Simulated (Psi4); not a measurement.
# FHMg (SMILES [F][MgH]): wB97X-V/def2-TZVPPD

Aim: the vertical singlet–triplet gap of FHMg at wB97X-V/def2-TZVPPD, from 2 runs. 

The results are computed with Psi4 1.11.

## Step 1: The molecule

The species is FHMg (3 atoms), typed as a singlet with charge 0. SMILES: `[F][MgH]`. The coordinates come from a PBE0-D4/def2-TZVP relaxation.

Bond lengths: F1–Mg2 1.756 Å, Mg2–H3 1.687 Å. Angles: F1–Mg2–H3 180.0°.

## Step 2: A single-point energy at wB97X-V/def2-TZVPPD

Contents of input.dat:

```
memory 1600 mb

molecule molecule1 {
  F     -1.378600     0.792200    -0.675100
  Mg     0.014500    -0.032400     0.004400
  H      1.353200    -0.824800     0.657400
  symmetry c1
  no_reorient
  no_com
}

set globals {
  basis def2-TZVPPD
  puream true
  e_convergence 1e-09
  d_convergence 1e-08
  scf_type pk
  dft_radial_points 99
  dft_spherical_points 590
}

energy('wb97x-v')
```

Started as:

```
$ psi4 input.dat output.dat -n 1
```

output.dat, shortened:

```text
[...]
  Running in c1 symmetry.
[...]
  Nuclear repulsion =   37.699329891020298
[...]
  Multiplicity = 1
[...]
  Nalpha       = 11
  Nbeta        = 11
[...]
    Number of basis functions: 92
[...]
   @RKS iter   1:  -300.42037323170382   -7.30575e-01   6.70570e-03 ADIIS/DIIS
[...]
   @RKS iter  10:  -300.54615755840109   -4.03588e-12   3.09500e-09 DIIS
[...]
    Orbital Energies [Eh]
    ---------------------
    Doubly Occupied:
       1A    -46.872683     2A    -24.664603     3A     -3.237351
       4A     -1.975096     5A     -1.975096     6A     -1.967135
       7A     -1.200103     8A     -0.489219     9A     -0.461496
      10A     -0.461496    11A     -0.393825
[...]
  @RKS Final Energy:  -300.54615755840109
   => Energetics <=
    Nuclear Repulsion Energy =             37.6993298910202981
    One-Electron Energy =                -495.5397942964690401
    Two-Electron Energy =                 177.2404762203614723
    DFT Exchange-Correlation Energy =     -20.0410361692625045
    Empirical Dispersion Energy =           0.0000000000000000
    VV10 Nonlocal Energy =                  0.0948667959486981
    Total Energy =                       -300.5461575584010916
[...]
 Multipole Moments:
 ------------------------------------------------------------------------------------
     Multipole            Electronic (a.u.)      Nuclear  (a.u.)        Total (a.u.)
 ------------------------------------------------------------------------------------
 L = 1.  Multiply by 2.5417464519 to convert [e a0] to [Debye]
 Dipole X            :         20.9988757          -20.5605982            0.4382775
 Dipole Y            :        -11.4394214           11.1799977           -0.2594237
 Dipole Z            :         10.3534445          -10.1397035            0.2137410
 Magnitude           :                                                    0.5523342
[...]
```

It took 33 s on 1 thread of Intel Xeon Platinum 8259CL at 2.50GHz (Skylake/Cascade Lake), shared host; peak memory 0.78 GiB.

## Step 3: The triplet at the same level

Contents of input.dat:

```
memory 1.6 GB

molecule geom {
  0 3
  F     -1.378600     0.792200    -0.675100
  Mg     0.014500    -0.032400     0.004400
  H      1.353200    -0.824800     0.657400
  symmetry c1
}

set globals {
  basis def2-TZVPPD
  reference uks
  puream true
  e_convergence 1e-09
  d_convergence 1e-08
  scf_type pk
  dft_radial_points 99
  dft_spherical_points 590
  maxiter 200
}

energy("wb97x-v")
```

Started as:

```
$ psi4 -i input.dat -o output.dat -n 1
```

output.dat, shortened:

```text
[...]
  Running in c1 symmetry.
[...]
  Nuclear repulsion =   37.699329891020298
[...]
  Multiplicity = 3
[...]
  Nalpha       = 12
  Nbeta        = 10
[...]
    Number of basis functions: 92
[...]
   @UKS iter   2:  -299.94668057119969    2.29511e-01   1.20874e-02 DIIS/ADIIS
[...]
   @UKS iter  14:  -300.33925822854684   -3.75735e-11   9.02483e-09 DIIS
[...]
   @S^2 Observed:                2.000931803E+00
[...]
  @UKS Final Energy:  -300.33925822854684
   => Energetics <=
    Nuclear Repulsion Energy =             37.6993298910202981
    One-Electron Energy =                -495.2803212823855574
    Two-Electron Energy =                 177.1527432125436690
    DFT Exchange-Correlation Energy =     -20.0051744940184477
    Empirical Dispersion Energy =           0.0000000000000000
    VV10 Nonlocal Energy =                  0.0941644442931770
    Total Energy =                       -300.3392582285468393
[...]
 Multipole Moments:
 ------------------------------------------------------------------------------------
     Multipole            Electronic (a.u.)      Nuclear  (a.u.)        Total (a.u.)
 ------------------------------------------------------------------------------------
 L = 1.  Multiply by 2.5417464519 to convert [e a0] to [Debye]
 Dipole X            :         -0.0000010           -0.0000002           -0.0000013
 Dipole Y            :          0.0001199            0.0000295            0.0001494
 Dipole Z            :         -0.7932538            3.2438015            2.4505478
 Magnitude           :                                                    2.4505478
[...]
```

It took 48 s on 1 thread of Intel Xeon Platinum 8259CL at 2.50GHz (Skylake/Cascade Lake), shared host; peak memory 0.79 GiB.

## Step 4: Summary of results

At wB97X-V/def2-TZVPPD:

| quantity | value |
| --- | --- |
| singlet: total energy | -300.54616 Eh |
| singlet: dipole moment | 1.40 D |
| singlet: HOMO energy | -10.72 eV |
| singlet: LUMO energy | 0.68 eV |
| singlet: HOMO–LUMO gap | 11.40 eV |
| triplet: total energy | -300.33926 Eh |
| triplet: dipole moment | 6.23 D |
| triplet: HOMO energy (highest over α and β) | -5.44 eV |
| triplet: LUMO energy (lowest over α and β) | -3.42 eV |
| triplet: ⟨S²⟩ | 2.001 |
| vertical energy of the triplet above the singlet | 5.630 eV |

What this shows: At this shape the triplet lies 5.63 eV (543 kJ/mol) above the singlet.
